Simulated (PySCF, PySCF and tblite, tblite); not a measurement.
# C₅H₁₂: conformers and averaged spectra

Aim: find the conformers of C₅H₁₂ (`CCC(C)C`), weigh them, and average their properties.

Computed with tblite 0.8.0 (tight binding) and PySCF 2.14.0 (DFT, with response routines of our own); each step states its level. Atoms count from 0 throughout.

### Step 1. The molecule as given

17 atoms, charge 0, multiplicity 1; geometry from: MMFF94s geometry.

Bonds of the start (Å): C0–C1 1.54, C0–H5 1.09, C0–H6 1.09, C0–H7 1.09, C1–C2 1.52, C1–H8 1.09, C1–H9 1.11, C2–C3 1.52, C2–C4 1.54, C2–H10 1.10, C3–H11 1.11, C3–H12 1.09, C3–H13 1.10, C4–H14 1.09, C4–H15 1.09, C4–H16 1.10.

### Step 2. GFN2-xTB relaxation, conformer 1

The job: settings as JSON, then the geometry in Å.

```
{"job": {"xc": "GFN2-xTB", "basis": "xTB", "kind": "relax"}, "charge": 0, "multiplicity": 1}
C      1.970100    -0.562100     0.255700
C      0.828400     0.462600     0.341400
C     -0.344900     0.144900    -0.573600
C     -1.043500    -1.162600    -0.230400
C     -1.369900     1.291300    -0.514300
H      2.296200    -0.675500    -0.780000
H      2.815300    -0.226400     0.854600
H      1.658600    -1.534000     0.637200
H      1.246100     1.440600     0.095900
H      0.488200     0.518400     1.396400
H      0.011700     0.074200    -1.609700
H     -1.381100    -1.178200     0.822700
H     -1.924200    -1.332500    -0.848300
H     -0.368000    -2.022800    -0.372000
H     -1.781500     1.421900     0.489100
H     -2.205800     1.108300    -1.194200
H     -0.902500     2.243600    -0.811100
```

Launch:

```
$ OMP_NUM_THREADS=1 python ens_run.py task.json out
```

This one command runs the whole study; its stages follow in the order run.

What it wrote:

```text
step      E/eV     max force
  0    -457.94877    0.906
  1    -457.97558    0.199
  2    -457.97862    0.120
  3    -457.98046    0.092
  4    -457.98185    0.077
  5    -457.98269    0.061
  6    -457.98325    0.084
  7    -457.98368    0.072
  8    -457.98394    0.038
  9    -457.98394    0.038
 10    -457.98404    0.026
 11    -457.98421    0.030
 12    -457.98431    0.030
 13    -457.98445    0.030
 14    -457.98454    0.028
 15    -457.98463    0.024
 16    -457.98472    0.025
 17    -457.98480    0.021
 18    -457.98484    0.013
 19    -457.98487    0.011
 20    -457.98488    0.009
 21    -457.98489    0.008
 22    -457.98490    0.007
 23    -457.98491    0.008
 24    -457.98492    0.009
 25    -457.98493    0.009
 26    -457.98494    0.009
 27    -457.98495    0.010
 28    -457.98497    0.011
 29    -457.98499    0.012
 30    -457.98501    0.010
 31    -457.98503    0.012
 32    -457.98504    0.010
 33    -457.98506    0.009
 34    -457.98507    0.008
 35    -457.98508    0.010
 36    -457.98510    0.011
 37    -457.98512    0.013
 38    -457.98514    0.016
 39    -457.98517    0.013
 40    -457.98521    0.016
 41    -457.98524    0.018
 42    -457.98528    0.017
 43    -457.98531    0.014
 44    -457.98533    0.008
 45    -457.98534    0.008
 46    -457.98535    0.008
 47    -457.98536    0.011
 48    -457.98537    0.010
 49    -457.98539    0.009
 50    -457.98540    0.010
 51    -457.98542    0.014
 52    -457.98544    0.018
 53    -457.98547    0.014
 54    -457.98548    0.011
 55    -457.98550    0.009
 56    -457.98551    0.009
 57    -457.98551    0.007
 58    -457.98552    0.005
 59    -457.98552    0.004
```

Gain 0.037 eV; displacement 0.04 Å root mean square.

GFN2-xTB relaxation, conformer 2:

The job: settings as JSON, then the geometry in Å.

```
{"job": {"xc": "GFN2-xTB", "basis": "xTB", "kind": "relax"}, "charge": 0, "multiplicity": 1}
C      1.826400     0.234900    -0.154400
C      0.818000    -0.686200     0.519500
C     -0.651900    -0.378400     0.273200
C     -1.064500     1.008600     0.792300
C     -1.035100    -0.508800    -1.199400
H      2.835100    -0.069400     0.089300
H      1.717700     0.209000    -1.245800
H      1.702100     1.277500     0.182400
H      1.013200    -0.668000     1.611500
H      1.024900    -1.720200     0.211300
H     -1.248900    -1.123900     0.820900
H     -0.793600     1.104200     1.857300
H     -0.591100     1.811500     0.249400
H     -2.143400     1.139200     0.720000
H     -0.558700     0.273000    -1.816500
H     -2.119700    -0.407600    -1.326800
H     -0.737500    -1.483200    -1.594100
```

What it wrote:

```text
step      E/eV     max force
  0    -457.91946    0.863
  1    -457.94688    0.144
  2    -457.94873    0.105
  3    -457.95056    0.085
  4    -457.95145    0.079
  5    -457.95230    0.056
  6    -457.95270    0.056
  7    -457.95300    0.042
  8    -457.95318    0.036
  9    -457.95318    0.036
 10    -457.95325    0.025
 11    -457.95340    0.024
 12    -457.95349    0.029
 13    -457.95365    0.028
 14    -457.95375    0.029
 15    -457.95387    0.032
 16    -457.95398    0.032
 17    -457.95411    0.031
 18    -457.95420    0.022
 19    -457.95426    0.014
 20    -457.95430    0.014
 21    -457.95432    0.014
 22    -457.95434    0.009
 23    -457.95436    0.012
 24    -457.95438    0.011
 25    -457.95440    0.007
 26    -457.95441    0.008
 27    -457.95442    0.006
 28    -457.95443    0.007
 29    -457.95443    0.005
 30    -457.95444    0.004
```

Relaxing gained 0.035 eV and moved the atoms by 0.02 Å on average (rms).

### Step 3. DFT optimisation, start 1: PBE0-D3(BJ)/def2-SVP

The job: settings as JSON, then the geometry in Å.

```
{"job": {"kind": "geom", "xc": "PBE0", "basis": "def2-SVP", "d3": "d3bj", "grid": 1, "maxiter": 40}, "charge": 0, "multiplicity": 1}
C      1.973043    -0.549218     0.235038
C      0.823123     0.443432     0.362169
C     -0.354852     0.142112    -0.570944
C     -1.053701    -1.163273    -0.198348
C     -1.357772     1.294189    -0.532699
H      2.307367    -0.614762    -0.798414
H      2.814128    -0.230192     0.846906
H      1.674817    -1.541038     0.564193
H      1.199285     1.443476     0.132479
H      0.466717     0.455391     1.394896
H      0.030124     0.052157    -1.593450
H     -1.402048    -1.124918     0.832006
H     -1.913740    -1.327929    -0.844003
H     -0.384419    -2.012441    -0.305926
H     -1.766909     1.405527     0.469512
H     -2.180542     1.108571    -1.219694
H     -0.881619     2.230946    -0.814252
```

What it wrote:

```text
step      E/eV     max force
  0     -5371.13781   0.8489
  1     -5371.18731   0.2008
  2     -5371.18816   0.0275
  3     -5371.18835   0.0179
```

Run time: 22 s. Hardware: 1 thread of Arm Neoverse V2, shared host; peak memory 0.54 GiB.

Gain 0.051 eV; displacement 0.04 Å root mean square.

### Step 4. DFT optimisation, start 2: PBE0-D3(BJ)/def2-SVP

The job: settings as JSON, then the geometry in Å.

```
{"job": {"kind": "geom", "xc": "PBE0", "basis": "def2-SVP", "d3": "d3bj", "grid": 1, "maxiter": 40}, "charge": 0, "multiplicity": 1}
C      1.806703     0.241895    -0.156901
C      0.818420    -0.693008     0.531487
C     -0.662403    -0.377977     0.274416
C     -1.055073     1.000352     0.801912
C     -1.027026    -0.503889    -1.203227
H      2.824659    -0.059545     0.081253
H      1.689766     0.208485    -1.236741
H      1.672898     1.267229     0.177177
H      0.995324    -0.658660     1.609644
H      1.014702    -1.716422     0.201322
H     -1.242388    -1.126939     0.828185
H     -0.773986     1.106324     1.847479
H     -0.569023     1.786940     0.230438
H     -2.130808     1.140831     0.720319
H     -0.544649     0.274207    -1.789203
H     -2.102533    -0.405491    -1.334070
H     -0.721581    -1.472301    -1.593400
```

What it wrote:

```text
step      E/eV     max force
  0     -5371.11593   0.6965
  1     -5371.16060   0.1289
  2     -5371.16138   0.0181
```

Wall time 17 s (1 thread of Arm Neoverse V2, shared host); peak memory 0.52 GiB.

Gain 0.045 eV; displacement 0.03 Å root mean square.

### Step 5. Shieldings, conformer 1: PBE0/pcSseg-1

The job: settings as JSON, then the geometry in Å.

```
{"job": {"xc": "PBE0", "basis": "pcSseg-1", "kind": "nmr", "pop": true}, "charge": 0, "multiplicity": 1}
C      1.969729    -0.559766     0.254647
C      0.835208     0.450503     0.335619
C     -0.365983     0.152888    -0.566267
C     -1.041052    -1.170533    -0.219863
C     -1.369484     1.299948    -0.517078
H      2.331222    -0.670670    -0.781027
H      2.825416    -0.246783     0.871809
H      1.662963    -1.556934     0.605718
H      1.223609     1.450906     0.076521
H      0.480739     0.529687     1.380469
H      0.011777     0.078099    -1.604010
H     -1.408489    -1.160705     0.820336
H     -1.905960    -1.357496    -0.874955
H     -0.357727    -2.026159    -0.324910
H     -1.777743     1.419372     0.500518
H     -2.218092     1.123553    -1.196161
H     -0.903132     2.256121    -0.801895
```

What it wrote:

```text
coarse grid: 12872 points
cycle   1  E = -197.4100505133  dE =  1.436e-01  |g| = 4.121e-01  |ddm| = 3.275e+00
cycle   2  E = -197.3972598323  dE =  1.279e-02  |g| = 4.772e-01  |ddm| = 7.853e-01
cycle   3  E = -197.4579494524  dE = -6.069e-02  |g| = 2.807e-02  |ddm| = 4.293e-01
cycle   4  E = -197.4580639840  dE = -1.145e-04  |g| = 1.698e-02  |ddm| = 3.833e-02
cycle   5  E = -197.4581305476  dE = -6.656e-05  |g| = 2.586e-03  |ddm| = 1.432e-02
cycle   6  E = -197.4581320554  dE = -1.508e-06  |g| = 3.225e-04  |ddm| = 2.345e-03
final grid: 120504 points
cycle   7  E = -197.4894889337  dE = -3.899e-05  |g| = 8.703e-03  |ddm| = 2.600e-02
cycle   8  E = -197.4894811610  dE =  7.773e-06  |g| = 1.032e-02  |ddm| = 1.603e-02
cycle   9  E = -197.4895090483  dE = -2.789e-05  |g| = 4.563e-04  |ddm| = 8.856e-03
cycle  10  E = -197.4895090899  dE = -4.158e-08  |g| = 1.843e-04  |ddm| = 5.475e-04
cycle  11  E = -197.4895090977  dE = -7.864e-09  |g| = 2.411e-05  |ddm| = 1.385e-04
cycle  12  E = -197.4895090979  dE = -1.303e-10  |g| = 4.339e-06  |ddm| = 2.902e-05
converged SCF energy = -197.4895090979

GIAO shielding tensors (ppm)
atom      isotropic    diamagn.    paramagn.     s11        s22        s33       span
  0 C      170.049     246.225     -76.176    157.689    167.639    184.820     27.132
  1 C      150.109     248.089     -97.981    137.740    142.582    170.005     32.265
  2 C      152.411     245.947     -93.536    143.070    153.319    160.845     17.775
  3 C      163.180     248.138     -84.958    147.694    157.308    184.537     36.843
  4 C      158.103     246.916     -88.813    138.317    150.032    185.959     47.642
  5 H       30.576      29.669       0.907     26.498     28.372     36.859     10.360
  6 H       30.172      28.250       1.922     25.573     27.421     37.522     11.949
  7 H       30.160      30.206      -0.045     25.363     29.732     35.386     10.022
  8 H       29.959      31.979      -2.020     24.611     30.114     35.152     10.541
  9 H       30.504      32.190      -1.686     26.489     30.258     34.766      8.276
 10 H       30.139      32.648      -2.509     27.047     28.296     35.074      8.027
 11 H       30.965      30.957       0.008     27.949     28.392     36.554      8.605
 12 H       30.352      30.195       0.157     26.198     27.958     36.899     10.700
 13 H       29.913      31.026      -1.113     24.774     29.267     35.699     10.925
 14 H       30.589      30.274       0.315     27.457     28.525     35.785      8.327
 15 H       30.203      29.532       0.671     25.932     27.756     36.920     10.988
 16 H       30.235      29.927       0.308     25.981     27.964     36.760     10.779
```

Run time: 12 s. Hardware: 1 thread of Arm Neoverse V2, shared host; peak memory 0.75 GiB.

Key values: HOMO -8.80 eV, LUMO 1.48 eV; dipole 0.08 D.

### Step 6. Single-point energy, conformer 1: PBE0/def2-TZVP

Changed since step 5:

```diff
@@ -1,2 +1,2 @@
-{"job": {"xc": "PBE0", "basis": "pcSseg-1", "kind": "nmr", "pop": true}, "charge": 0, "multiplicity": 1}
+{"job": {"xc": "PBE0", "basis": "def2-TZVP", "kind": "sp"}, "charge": 0, "multiplicity": 1}
 C      1.969729    -0.559766     0.254647
```

What it wrote:

```text
coarse grid: 12872 points
cycle   1  E = -197.5440908405  dE =  1.314e-01  |g| = 4.363e-01  |ddm| = 2.616e+00
cycle   2  E = -197.5269760518  dE =  1.711e-02  |g| = 5.130e-01  |ddm| = 7.627e-01
cycle   3  E = -197.5962305444  dE = -6.925e-02  |g| = 3.393e-02  |ddm| = 4.438e-01
cycle   4  E = -197.5963884064  dE = -1.579e-04  |g| = 2.254e-02  |ddm| = 4.111e-02
cycle   5  E = -197.5965058805  dE = -1.175e-04  |g| = 2.851e-03  |ddm| = 1.524e-02
cycle   6  E = -197.5965076781  dE = -1.798e-06  |g| = 4.665e-04  |ddm| = 2.538e-03
final grid: 120504 points
cycle   7  E = -197.5845187453  dE = -8.770e-05  |g| = 8.795e-03  |ddm| = 7.102e-02
cycle   8  E = -197.5845111509  dE =  7.594e-06  |g| = 1.025e-02  |ddm| = 1.475e-02
cycle   9  E = -197.5845381632  dE = -2.701e-05  |g| = 5.832e-04  |ddm| = 7.936e-03
cycle  10  E = -197.5845382304  dE = -6.714e-08  |g| = 2.792e-04  |ddm| = 6.896e-04
cycle  11  E = -197.5845382482  dE = -1.780e-08  |g| = 3.978e-05  |ddm| = 1.825e-04
cycle  12  E = -197.5845382485  dE = -3.521e-10  |g| = 6.287e-06  |ddm| = 3.800e-05
converged SCF energy = -197.5845382485
```

Run time: 12 s. Hardware: 1 thread of Arm Neoverse V2, shared host; peak memory 0.84 GiB.

Key values: HOMO -8.76 eV, LUMO 1.17 eV; dipole 0.10 D.

### Step 7. Shieldings, conformer 2: PBE0/pcSseg-1

The job: settings as JSON, then the geometry in Å.

```
{"job": {"xc": "PBE0", "basis": "pcSseg-1", "kind": "nmr", "pop": false}, "charge": 0, "multiplicity": 1}
C      1.823117     0.239004    -0.152488
C      0.820824    -0.685349     0.524511
C     -0.659499    -0.369889     0.268039
C     -1.065197     0.997330     0.809687
C     -1.039208    -0.514221    -1.202529
H      2.855107    -0.060972     0.085540
H      1.723956     0.221702    -1.249005
H      1.704762     1.284048     0.174223
H      0.995696    -0.669909     1.614598
H      1.015335    -1.724453     0.205281
H     -1.234720    -1.128172     0.830110
H     -0.798208     1.105417     1.873007
H     -0.573059     1.814054     0.257066
H     -2.151583     1.153082     0.719229
H     -0.550477     0.252831    -1.823995
H     -2.125197    -0.402832    -1.344518
H     -0.748647    -1.499641    -1.598667
```

What it wrote:

```text
coarse grid: 12872 points
cycle   1  E = -197.4080848160  dE =  1.431e-01  |g| = 4.148e-01  |ddm| = 3.273e+00
cycle   2  E = -197.3930616600  dE =  1.502e-02  |g| = 4.892e-01  |ddm| = 7.900e-01
cycle   3  E = -197.4563564556  dE = -6.329e-02  |g| = 3.085e-02  |ddm| = 4.356e-01
cycle   4  E = -197.4565189816  dE = -1.625e-04  |g| = 1.497e-02  |ddm| = 3.933e-02
cycle   5  E = -197.4565682220  dE = -4.924e-05  |g| = 3.776e-03  |ddm| = 1.329e-02
cycle   6  E = -197.4565715150  dE = -3.293e-06  |g| = 4.266e-04  |ddm| = 3.693e-03
final grid: 120504 points
cycle   7  E = -197.4882358662  dE = -3.757e-05  |g| = 8.517e-03  |ddm| = 2.701e-02
cycle   8  E = -197.4882278340  dE =  8.032e-06  |g| = 1.022e-02  |ddm| = 1.546e-02
cycle   9  E = -197.4882549377  dE = -2.710e-05  |g| = 4.686e-04  |ddm| = 8.609e-03
cycle  10  E = -197.4882549821  dE = -4.443e-08  |g| = 1.665e-04  |ddm| = 5.681e-04
cycle  11  E = -197.4882549882  dE = -6.111e-09  |g| = 4.118e-05  |ddm| = 1.386e-04
cycle  12  E = -197.4882549886  dE = -3.937e-10  |g| = 5.903e-06  |ddm| = 4.732e-05
converged SCF energy = -197.4882549886

GIAO shielding tensors (ppm)
atom      isotropic    diamagn.    paramagn.     s11        s22        s33       span
  0 C      177.195     247.380     -70.185    172.546    174.039    185.001     12.455
  1 C      152.451     246.944     -94.493    140.139    148.251    168.964     28.825
  2 C      155.574     245.152     -89.578    150.623    155.130    160.970     10.347
  3 C      163.221     247.750     -84.529    144.245    158.986    186.433     42.188
  4 C      163.267     247.747     -84.481    144.187    159.049    186.565     42.378
  5 H       30.460      28.465       1.995     25.925     27.570     37.885     11.960
  6 H       30.444      30.445      -0.001     25.409     29.915     36.008     10.599
  7 H       30.435      30.442      -0.007     25.395     29.916     35.995     10.600
  8 H       29.917      31.297      -1.380     25.305     28.661     35.786     10.482
  9 H       29.916      31.294      -1.377     25.305     28.661     35.783     10.478
 10 H       29.639      31.878      -2.239     26.340     26.978     35.599      9.259
 11 H       30.456      30.285       0.171     26.192     27.836     37.340     11.149
 12 H       30.303      30.971      -0.667     26.494     29.622     34.794      8.300
 13 H       30.307      29.829       0.478     26.064     28.050     36.808     10.744
 14 H       30.320      30.979      -0.659     26.522     29.616     34.822      8.299
 15 H       30.315      29.836       0.479     26.075     28.046     36.824     10.749
 16 H       30.471      30.302       0.170     26.199     27.865     37.350     11.151
```

Run time: 12 s. Hardware: 1 thread of Arm Neoverse V2, shared host; peak memory 0.75 GiB.

This run: HOMO -8.80 eV, LUMO 1.37 eV; dipole 0.09 D.

### Step 8. Single-point energy, conformer 2: PBE0/def2-TZVP

Changed since step 7:

```diff
@@ -1,2 +1,2 @@
-{"job": {"xc": "PBE0", "basis": "pcSseg-1", "kind": "nmr", "pop": false}, "charge": 0, "multiplicity": 1}
+{"job": {"xc": "PBE0", "basis": "def2-TZVP", "kind": "sp"}, "charge": 0, "multiplicity": 1}
 C      1.823117     0.239004    -0.152488
```

What it wrote:

```text
coarse grid: 12872 points
cycle   1  E = -197.5427462117  dE =  1.307e-01  |g| = 4.392e-01  |ddm| = 2.629e+00
cycle   2  E = -197.5227948089  dE =  1.995e-02  |g| = 5.268e-01  |ddm| = 7.670e-01
cycle   3  E = -197.5952767363  dE = -7.248e-02  |g| = 3.747e-02  |ddm| = 4.478e-01
cycle   4  E = -197.5955153112  dE = -2.386e-04  |g| = 2.030e-02  |ddm| = 4.416e-02
cycle   5  E = -197.5956080180  dE = -9.271e-05  |g| = 4.191e-03  |ddm| = 1.467e-02
cycle   6  E = -197.5956119981  dE = -3.980e-06  |g| = 6.279e-04  |ddm| = 3.419e-03
final grid: 120504 points
cycle   7  E = -197.5830418590  dE = -8.510e-05  |g| = 8.620e-03  |ddm| = 8.283e-02
cycle   8  E = -197.5830342905  dE =  7.569e-06  |g| = 1.012e-02  |ddm| = 1.497e-02
cycle   9  E = -197.5830603392  dE = -2.605e-05  |g| = 6.499e-04  |ddm| = 7.693e-03
cycle  10  E = -197.5830604310  dE = -9.176e-08  |g| = 2.428e-04  |ddm| = 8.654e-04
cycle  11  E = -197.5830604439  dE = -1.291e-08  |g| = 6.385e-05  |ddm| = 1.827e-04
cycle  12  E = -197.5830604448  dE = -9.099e-10  |g| = 1.076e-05  |ddm| = 5.721e-05
converged SCF energy = -197.5830604448
```

It took 12 s on 1 thread of Arm Neoverse V2, shared host; peak memory 0.86 GiB.

Key values: HOMO -8.76 eV, LUMO 1.06 eV; dipole 0.15 D.

[end of part 1 of 4]
